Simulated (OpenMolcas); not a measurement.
# NH (imidogen): a chain of runs

Wanted: a series of 9 runs (ROHF/6-31G*, CASSCF(6,5)/6-31G*, CASPT2(6,5)/6-31G*, CASPT2[IPEA 0](6,5)/6-31G*, SC-NEVPT2(6,5)/6-31G*, PC-NEVPT2(6,5)/6-31G*, MC-PDFT[tPBE](6,5)/6-31G*, MRCI(6,5)/6-31G*, and more) of NH (imidogen). 

The results are computed with OpenMolcas 26.06.

## (1) The structure to begin with

NH has 2 atoms, charge 0, and is taken as a triplet. SMILES: `[NH]`. The N1–H2 distance was set to 2.072 Å, away from the relaxed value.

## (2) The energy at ROHF/6-31G(d) (spherical functions) (run 1)

Input file step1.input:

```
* HN Hartree-Fock

&GATEWAY
 BasLib = $CurrDir
 Coord
 2
 angstrom
 N        0.000000       0.000000      -1.036190
 H        0.000000       0.000000       1.036210
 Basis = 6-31Gs
 Group = NoSym

&SEWARD

&SCF
 UHF
 Spin = 3
 PrOrbitals = 1 1

&RASSCF
 FileOrb = $Project.UnaOrb
 Spin = 3
 Nactel = 2 0 0
 Inactive = 3
 Ras2 = 2
 OutOrbitals = Canonical
 OrbListing = Nothing
```

The basis set 6-31G* is read from a file made from the Basis Set Exchange's data (not shown).

Command:

```
$ export MOLCAS_MEM=1860
$ pymolcas step1.input > step1.log
```

The program printed (excerpt; [...] marks lines left out):

```text
--- Start Module: gateway ---
[...]
--- Stop Module: gateway /rc=_RC_ALL_IS_WELL_ ---
[...]
      Basis functions           16
[...]
--- Start Module: scf ---
[...]
       Convergence after  15 Iterations
[...]
::    Total SCF energy                                -54.8833924544
[...]
      Total spin, S                                     1.2762485572
[...]
--- Stop Module: scf /rc=_RC_ALL_IS_WELL_ ---
--- Start Module: rasscf ---
[...]
      Number of active orbitals                  2
[...]
      Spin quantum number                      1.0
[...]
      Active orbitals                            2
[...]
      Number of CSFs                             1
[...]
      Number of root(s) required                 1
[...]
      Convergence after 10 iterations
[...]
      printout of CI-coefficients larger than  0.05 for root  1
      energy=     -54.769444
      conf/sym  11     Coeff  Weight
             1  uu   1.00000 1.00000
      Natural orbitals and occupation numbers for root  1
      sym 1:   1.000000   1.000000
      ************************************************************************************************************************
      *                                                    Final results                                                     *
[...]
::    RASSCF root number  1 Total energy:    -54.76944380
[...]
      Total electronic charge=    8.000000
      Total            charge=   -0.000000
[...]
      Dipole Moment (debye):
      Origin of the operator (angstrom)=    0.0000    0.0000   -0.8970
                   X= -3.8758E-13               Y= -2.6397E-14               Z=  3.4797E-01           Total=  3.4797E-01
      Quadrupole Moment (debye*angstrom):
[...]
--- Stop Module: rasscf /rc=_RC_ALL_IS_WELL_ ---
[...]
```

Wall time 3.3 s (1 thread of Intel Xeon Platinum 8259CL at 2.50GHz (Skylake/Cascade Lake), shared host); peak memory 0.37 GiB.

## (3) The energy at CASSCF(6,5)/6-31G(d) (spherical functions) (run 2)

Input file step2.inp:

```
&GATEWAY
BasLib=$CurrDir
Coord
2
angstrom
N        0.000000       0.000000      -1.036190
H        0.000000       0.000000       1.036210
Basis=6-31Gs
Group=NoSym
&SEWARD
&RASSCF
FileOrb=$CurrDir/step1.RasOrb
Spin=3
Nactel=6 0 0
Inactive=1
Ras2=5
OrbListing=Nothing
```

The basis set 6-31G* is read from a file made from the Basis Set Exchange's data (not shown).

Command:

```
$ export MOLCAS_MEM=1860
$ pymolcas step2.inp > step2.log
```

The program printed (excerpt; [...] marks lines left out):

```text
--- Start Module: gateway ---
[...]
--- Stop Module: gateway /rc=_RC_ALL_IS_WELL_ ---
--- Start Module: seward ---
[...]
      Basis functions           16
--- Stop Module: seward /rc=_RC_ALL_IS_WELL_ ---
--- Start Module: rasscf ---
[...]
      Number of active orbitals                  5
[...]
      Spin quantum number                      1.0
[...]
      Active orbitals                            5
[...]
      Number of CSFs                            45
[...]
      Number of root(s) required                 1
[...]
      Convergence after  7 iterations
[...]
      printout of CI-coefficients larger than  0.05 for root  1
      energy=     -54.888851
      conf/sym  11111     Coeff  Weight
             1  22uu0  -0.80194 0.64311
             8  2uduu   0.29863 0.08918
            14  2uudu  -0.17241 0.02973
            15  2uuud  -0.24363 0.05935
            30  20uu2   0.42206 0.17813
      Natural orbitals and occupation numbers for root  1
      sym 1:   1.999200   1.465380   1.000000   1.000000   0.535420
      ************************************************************************************************************************
      *                                                    Final results                                                     *
[...]
::    RASSCF root number  1 Total energy:    -54.88885078
[...]
      Total electronic charge=    8.000000
      Total            charge=   -0.000000
[...]
      Dipole Moment (debye):
      Origin of the operator (angstrom)=    0.0000    0.0000   -0.8970
                   X= -3.4230E-13               Y=  2.0598E-13               Z=  1.2660E-01           Total=  1.2660E-01
      Quadrupole Moment (debye*angstrom):
[...]
--- Stop Module: rasscf /rc=_RC_ALL_IS_WELL_ ---
[...]
```

It took 2.1 s on 1 thread of Intel Xeon Platinum 8259CL at 2.50GHz (Skylake/Cascade Lake), shared host; peak memory 0.37 GiB.

Runs 3 to 5 aren't shown in full; the table further down has their settings and results.

## (4) The energy at PC-NEVPT2(6,5)/6-31G(d) (spherical functions) (run 6)

Input file step6.input:

```
&GATEWAY
  BasLib
  $CurrDir
  Coord
  2
  angstrom
  N        0.000000       0.000000      -1.036190
  H        0.000000       0.000000       1.036210
  Basis
  6-31Gs
  Group
  NoSym

&SEWARD

&RASSCF
  FileOrb
  $CurrDir/step2.RasOrb
  Spin
  3
  Nactel
  6 0 0
  Inactive
  1
  Ras2
  5
  OrbListing
  Nothing

&CASPT2
  PC-NEVPT2
  Frozen
  1
```

The basis set 6-31G* is read from a file made from the Basis Set Exchange's data (not shown).

Command:

```
$ export MOLCAS_MEM=1860
$ pymolcas step6.input > step6.log
```

The program printed (excerpt; [...] marks lines left out):

```text
--- Start Module: gateway ---
[...]
--- Stop Module: gateway /rc=_RC_ALL_IS_WELL_ ---
[...]
      Basis functions           16
[...]
--- Start Module: rasscf ---
[...]
      Number of active orbitals                  5
[...]
      Spin quantum number                      1.0
[...]
      Active orbitals                            5
[...]
      Number of CSFs                            45
[...]
      Number of root(s) required                 1
[...]
      Convergence after  4 iterations
[...]
      printout of CI-coefficients larger than  0.05 for root  1
      energy=     -54.888851
      conf/sym  11111     Coeff  Weight
             1  22uu0  -0.80194 0.64311
             8  2uduu   0.29863 0.08918
            14  2uudu  -0.17241 0.02973
            15  2uuud  -0.24363 0.05935
            30  20uu2   0.42206 0.17813
      Natural orbitals and occupation numbers for root  1
      sym 1:   1.999200   1.465380   1.000000   1.000000   0.535420
      ************************************************************************************************************************
      *                                                    Final results                                                     *
[...]
::    RASSCF root number  1 Total energy:    -54.88885078
[...]
      Total electronic charge=    8.000000
      Total            charge=   -0.000000
[...]
      Dipole Moment (debye):
      Origin of the operator (angstrom)=    0.0000    0.0000   -0.8970
                   X= -3.4251E-13               Y=  2.0596E-13               Z=  1.2660E-01           Total=  1.2660E-01
      Quadrupole Moment (debye*angstrom):
[...]
--- Stop Module: rasscf /rc=_RC_ALL_IS_WELL_ ---
--- Start Module: caspt2 ---
[...]
 ###    WARNING: User changed nr of frozen orbitals.                         ###
 ###############################################################################
[...]
      E2 (Variational):          -0.0742519522
[...]
      E2 (Variational):          -0.0738471985
      Total energy:             -54.9626979762
[...]
      Reference weight:           0.97883
[...]
::    PC-NEVPT2 Root  1     Total energy:    -54.96310273
[...]
--- Stop Module: caspt2 /rc=_RC_ALL_IS_WELL_ ---
[...]
```

It took 2.5 s on 1 thread of Intel Xeon Platinum 8259CL at 2.50GHz (Skylake/Cascade Lake), shared host; peak memory 0.37 GiB.

Runs 7 to 8 aren't shown in full; the table further down has their settings and results.

## (5) The energy at MRACPF(6,5)/6-31G(d) (spherical functions) (run 9)

Input file step9.input:

```
&GATEWAY
BasLib
$CurrDir
Coord
2
angstrom
N        0.000000       0.000000      -1.036190
H        0.000000       0.000000       1.036210
Basis
6-31Gs
Group
NoSym
&SEWARD
&RASSCF
FileOrb
$CurrDir/step2.RasOrb
Spin
3
Nactel
6 0 0
Inactive
1
Ras2
5
OrbListing
Nothing
&MOTRA
LumOrb
Frozen
1
&GUGA
Electrons
6
Spin
3
Inactive
0
Active
5
CIAll
1
&MRCI
ACPF
```

The basis set 6-31G* is read from a file made from the Basis Set Exchange's data (not shown).

Command:

```
$ export MOLCAS_MEM=1860
$ pymolcas step9.input > step9.log
```

The program printed (excerpt; [...] marks lines left out):

```text
--- Start Module: gateway ---
[...]
--- Stop Module: gateway /rc=_RC_ALL_IS_WELL_ ---
[...]
      Basis functions           16
[...]
      Number of active orbitals                  5
[...]
      Spin quantum number                      1.0
[...]
      Active orbitals                            5
[...]
      Number of CSFs                            45
[...]
      Number of root(s) required                 1
[...]
      Convergence after  4 iterations
[...]
      printout of CI-coefficients larger than  0.05 for root  1
      energy=     -54.888851
      conf/sym  11111     Coeff  Weight
             1  22uu0  -0.80194 0.64311
             8  2uduu   0.29863 0.08918
            14  2uudu  -0.17241 0.02973
            15  2uuud  -0.24363 0.05935
            30  20uu2   0.42206 0.17813
      Natural orbitals and occupation numbers for root  1
      sym 1:   1.999200   1.465380   1.000000   1.000000   0.535420
      ************************************************************************************************************************
      *                                                    Final results                                                     *
[...]
::    RASSCF root number  1 Total energy:    -54.88885078
[...]
      Dipole Moment (debye):
      Origin of the operator (angstrom)=    0.0000    0.0000   -0.8970
                   X= -3.4251E-13               Y=  2.0596E-13               Z=  1.2660E-01           Total=  1.2660E-01
      Quadrupole Moment (debye*angstrom):
[...]
      *** WARNING: Default frozen orbitals is overwritten by user input.
      *** Default values:   1
[...]
--- Start Module: guga ---
[...]
--- Stop Module: guga /rc=_RC_ALL_IS_WELL_ ---
--- Start Module: mrci ---
[...]
       USE THE DEFAULT ACPF G-VALUE GFAC=  0.33333333333333331
[...]
    MR ACPF CALCULATION.
[...]
            REFERENCE CI ENERGY:   -54.88885078
[...]
        ACPF CORRELATION ENERGY:    -0.09285445
                    ACPF ENERGY:   -54.98170523
[...]
      Total electronic charge=    8.000000
      Total            charge=   -0.000000
[...]
  ACPF State   1     Total energy:    -54.98170523
[...]
--- Stop Module: mrci /rc=_RC_ALL_IS_WELL_ ---
[...]
```

Run time: 2.5 s. Hardware: 1 thread of Intel Xeon Platinum 8259CL at 2.50GHz (Skylake/Cascade Lake), shared host; peak memory 0.37 GiB.

## (6) Overview of the runs

```csv
run,level,active rule,inactive,energy (Eh),dipole moment (D) of the reference,wall time
1,ROHF/6-31G* (spherical functions),–,–,-54.769444,0.35,3.3 s
2,"CASSCF(6,5)/6-31G* (spherical functions)",full valence,1,-54.888851,0.13,2.1 s
3,"CASPT2(6,5)/6-31G* (spherical functions)",full valence,1,-54.968546,0.13,2.3 s
4,"CASPT2[IPEA 0](6,5)/6-31G* (spherical functions)",full valence,1,-54.974313,0.13,2.4 s
5,"SC-NEVPT2(6,5)/6-31G* (spherical functions)",full valence,1,-54.962698,0.13,2.2 s
6,"PC-NEVPT2(6,5)/6-31G* (spherical functions)",full valence,1,-54.963103,0.13,2.5 s
7,"MC-PDFT[tPBE](6,5)/6-31G* (spherical functions)",full valence,1,-55.022569,0.13,2.5 s
8,"MRCI(6,5)/6-31G* (spherical functions)",full valence,1,-54.979705,0.13,2.5 s
9,"MRACPF(6,5)/6-31G* (spherical functions)",full valence,1,-54.981705,0.13,2.5 s
```

## (7) Results

| quantity | value |
| --- | --- |
| run 9, MRACPF(6,5)/6-31G*: total energy | -54.98171 Eh |
| run 9, MRACPF(6,5)/6-31G*: dipole moment (CASSCF density) | 0.13 D |

In words: Below the ROHF energy at the same shape and in the same basis (6-31G*): CASSCF(6,5) -119.4 mEh; CASPT2(6,5) -199.1 mEh; CASPT2[IPEA 0](6,5) -204.9 mEh; SC-NEVPT2(6,5) -193.3 mEh; PC-NEVPT2(6,5) -193.7 mEh; MRCI(6,5) -210.3 mEh. Active-space methods hold only the correlation inside their space unless a perturbation or CI step follows. All runs together took 22 s, the longest 3.3 s.
